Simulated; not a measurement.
# C4H9FO: single point in a Gaussian basis, by script

Wanted for C4H9FO: a single point in a Gaussian basis. SMILES: CC(O)CCF.

Computed with an electronic-structure code through its Python package. Level of theory: PBE0/def2-SVP.

## (1) The structure

Bond lengths: C1–C2 1.523 Å, C2–O3 1.424 Å, C2–C4 1.526 Å, C4–C5 1.518 Å, C5–F6 1.362 Å, C1–H7 1.096 Å, C1–H8 1.094 Å, C1–H9 1.095 Å, C2–H10 1.096 Å, O3–H11 0.973 Å, C4–H12 1.097 Å, C4–H13 1.096 Å, C5–H14 1.094 Å, C5–H15 1.094 Å. Angles (14 of 25 angles, heavy atoms first): C1–C2–O3 109.2°, C1–C2–C4 111.2°, O3–C2–C4 109.1°, C2–C4–C5 112.1°, C4–C5–F6 108.4°, C1–C2–H10 109.5°, O3–C2–H10 107.8°, C4–C2–H10 109.9°, C2–C1–H7 111.0°, C2–C1–H8 111.3°, C2–C1–H9 110.5°, C2–O3–H11 107.8°, C2–C4–H12 110.4°, C2–C4–H13 110.4°.

The script holds or builds the structure itself.

## (2) The script

The input, energy_c4h9fo.py:

```python
# -*- coding: utf-8 -*-
"""Electronic structure of the C4H9FO molecule."""

import dft as az
import numpy as np

system = (
    az.Crystal.molecule()
    .atom("C", [1.8861, 0.0821, -0.0545])
    .atom("C", [0.4589, -0.4485, -0.0804])
    .atom("O", [0.229, -1.2286, 1.0886])
    .atom("C", [-0.5536, 0.6921, -0.1275])
    .atom("C", [-1.9844, 0.1847, -0.1421])
    .atom("F", [-2.8176, 1.2517, -0.2922])
    .atom("H", [2.0632, 0.6877, 0.8411])
    .atom("H", [2.1009, 0.6897, -0.9388])
    .atom("H", [2.6023, -0.746, -0.0201])
    .atom("H", [0.3262, -1.1012, -0.9506])
    .atom("H", [0.9205, -1.9123, 1.1312])
    .atom("H", [-0.4347, 1.3457, 0.7457])
    .atom("H", [-0.3832, 1.3179, -1.0114])
    .atom("H", [-2.162, -0.4958, -0.98])
    .atom("H", [-2.2518, -0.3193, 0.7909])
)

job = system.calculation().basis(gaussian="def2-SVP").functional("PBE0").forces()
trace = []
out = job.session().plan().execute(on_event=trace.append)
report = out.report
for event in trace:
    if event["event"] == "mean_field_evaluation" and event["data"]["evaluation"] <= 25:
        print("pass {evaluation:3d}  E = {energy_ev:.6f} eV  gradient {gradient_ev:.1e}".format(**event["data"]))

print(f"E = {report['free_energy_ev']:.6f} eV = {report['free_energy_ev'] / 27.211386246:.7f} Ha")
print("converged:", report["converged"], " doubts:", report["published_state_doubts"] or "none")

symbols = [site.symbol for site in system.cartesian_sites]
forces = np.array(report["forces_ev_ang"])
print("largest force", round(float(np.linalg.norm(forces, axis=1).max()), 4), "eV/A, rms", round(float(np.sqrt((forces ** 2).mean())), 4))

charges = report["charge_distribution"]
dipole = np.array(charges["dipole_moment_e_ang"]) * 4.803205
print("dipole (D): {:.3f} {:.3f} {:.3f}, length {:.3f}".format(*dipole, np.linalg.norm(dipole)))
print("atom  Mulliken   Lowdin")
for symbol, m, l in zip(symbols, charges["mulliken_charges_e"], charges["lowdin_charges_e"]):
    print(f"{symbol:4s} {m:9.3f} {l:8.3f}")
```

## (3) Launch

Run with:

```console
python energy_c4h9fo.py
```

The log of the run:

```text
pass   1  E = -9034.626629 eV  gradient 5.6e+01
pass   2  E = -9033.166580 eV  gradient 6.3e+01
pass   3  E = -9041.512698 eV  gradient 6.6e+00
pass   4  E = -9041.579663 eV  gradient 2.4e+00
pass   5  E = -9041.590367 eV  gradient 4.1e-01
pass   6  E = -9041.590310 eV  gradient 4.1e-01
pass   7  E = -9041.952804 eV  gradient 1.1e+00
pass   8  E = -9041.955583 eV  gradient 3.8e-01
pass   9  E = -9041.955709 eV  gradient 3.0e-01
pass  10  E = -9041.955854 eV  gradient 3.3e-02
pass  11  E = -9041.955866 eV  gradient 3.4e-02
pass  12  E = -9041.955868 eV  gradient 9.4e-03
pass  13  E = -9041.955868 eV  gradient 1.9e-03
pass  14  E = -9041.955868 eV  gradient 4.7e-04
pass  15  E = -9041.955868 eV  gradient 4.8e-04
pass  16  E = -9041.955868 eV  gradient 1.1e-04
pass  17  E = -9041.955868 eV  gradient 2.4e-05
pass  18  E = -9041.955868 eV  gradient 2.4e-05
E = -9041.955892 eV = -332.2857502 Ha
converged: True  doubts: none
largest force 1.0421 eV/A, rms 0.3002
dipole (D): 2.487 -1.478 -0.697, length 2.976
atom  Mulliken   Lowdin
C       -0.041    0.002
C        0.020   -0.074
O       -0.336    0.093
C       -0.098   -0.058
C        0.278    0.036
F       -0.282    0.021
H        0.048    0.008
H        0.039    0.009
H        0.029   -0.000
H        0.021   -0.014
H        0.176   -0.016
H        0.046    0.014
H        0.046    0.015
H        0.015   -0.020
H        0.040   -0.017
```

Run time: 6.3 s. Hardware: 1 thread of Arm Neoverse V2, shared host; peak memory 0.35 GiB.

Lines on the test bed's own set-up are left out of the output.

A comment line of the script is reworded here; the code is as run.

## (4) What the engine kept of the run

The report of the run holds:

```
             item        value
SCF cycles in all           18
         orbitals          129
total energy (eV)  -9041.95589
```

## (5) Again, from the shell

The engine's input of that run, saved to a file, gives the whole log.

The input, input.yaml:

```yaml
crystal:
  periodic: [false, false, false]
  atoms:
    - { symbol: C, position_ang: [1.8861, 0.0821, -0.0545] }
    - { symbol: C, position_ang: [0.4589, -0.4485, -0.0804] }
    - { symbol: O, position_ang: [0.229, -1.2286, 1.0886] }
    - { symbol: C, position_ang: [-0.5536, 0.6921, -0.1275] }
    - { symbol: C, position_ang: [-1.9844, 0.1847, -0.1421] }
    - { symbol: F, position_ang: [-2.8176, 1.2517, -0.2922] }
    - { symbol: H, position_ang: [2.0632, 0.6877, 0.8411] }
    - { symbol: H, position_ang: [2.1009, 0.6897, -0.9388] }
    - { symbol: H, position_ang: [2.6023, -0.746, -0.0201] }
    - { symbol: H, position_ang: [0.3262, -1.1012, -0.9506] }
    - { symbol: H, position_ang: [0.9205, -1.9123, 1.1312] }
    - { symbol: H, position_ang: [-0.4347, 1.3457, 0.7457] }
    - { symbol: H, position_ang: [-0.3832, 1.3179, -1.0114] }
    - { symbol: H, position_ang: [-2.162, -0.4958, -0.98] }
    - { symbol: H, position_ang: [-2.2518, -0.3193, 0.7909] }
basis:
  gaussian: { orbitals: def2-SVP }
hamiltonian:
  xc: pbe0
output:
  forces: true
```

Run with:

```console
dft run input.yaml --threads 1 --pin off --max-ram 4096MiB --backend cpu --events-out ev --progress --plain --runs-dir out
```

The log of the run, cut to the lines that bear on the results:

```text
Warning: RAYON_NUM_THREADS=1 ignored (pool sized by the plan → 1); use --threads N
[...]
Functional definition: PBE0
[...]
1307 factors; integrals over basis functions are off by at most 1.5e-3 eV
[...]
mean field -9041.95586787 eV, -332.2857492863 hartree, gradient 2.4e-5 eV, S^2 0.000000; 0 other end points of the search recorded, 0 dependent functions left out
[...]
reference -9041.95589227 eV, -332.2857501830 hartree; 25, 25 occupied and 104, 104 virtual orbitals, 1307 factors
Total energy: -9041.95589227 eV, -332.2857501830 hartree
Atom 0 at     1.886100     0.082100    -0.054500 Å, force    -0.184973    -0.114002    -0.118373 eV/Å
Atom 1 at     0.458900    -0.448500    -0.080400 Å, force     0.520056     0.267624     0.862471 eV/Å
Atom 2 at     0.229000    -1.228600     1.088600 Å, force     0.054993    -0.048859    -0.092560 eV/Å
[...]
Atom 5 at    -2.817600     1.251700    -0.292200 Å, force    -0.521261     0.524337    -0.079839 eV/Å
Atom 6 at     2.063200     0.687700     0.841100 Å, force    -0.110988     0.148936     0.134633 eV/Å
Atom 7 at     2.100900     0.689700    -0.938800 Å, force     0.123613     0.101655    -0.176835 eV/Å
Atom 8 at     2.602300    -0.746000    -0.020100 Å, force     0.180800    -0.183960    -0.109184 eV/Å
Atom 9 at     0.326200    -1.101200    -0.950600 Å, force    -0.079631    -0.046984    -0.527671 eV/Å
Atom 10 at     0.920500    -1.912300     1.131200 Å, force    -0.412652     0.406910    -0.067416 eV/Å
Atom 11 at    -0.434700     1.345700     0.745700 Å, force     0.137384     0.037697     0.179195 eV/Å
Atom 12 at    -0.383200     1.317900    -1.011400 Å, force     0.025023    -0.032812    -0.217119 eV/Å
Atom 13 at    -2.162000    -0.495800    -0.980000 Å, force     0.048000    -0.331813    -0.240078 eV/Å
Atom 14 at    -2.251800    -0.319300     0.790900 Å, force     0.132790    -0.254572     0.216189 eV/Å
Dipole moment:     0.517679    -0.307798    -0.145008 e Å
```

Wall time 6 s (1 thread of Arm Neoverse V2, shared host); peak memory 0.27 GiB.

Script and command line differ by 0.000 meV in the energy.

## (6) What came out

```
     quantity          value
 total energy  -9041.9559 eV
largest force     1.042 eV/Å
dipole moment         2.98 D
```

In words: Forces reach 1.04 eV/Å, so the atoms aren't at rest. The geometry is a force-field or estimated start, not a minimum of this method, and the basis set is short of its limit. The Löwdin charges here are taken after orthogonalising the functions within each atom; they differ from plain Löwdin charges, and their signs can be unphysical. Early passes use coarser integrals and grids, so their energies can't be compared with the last.
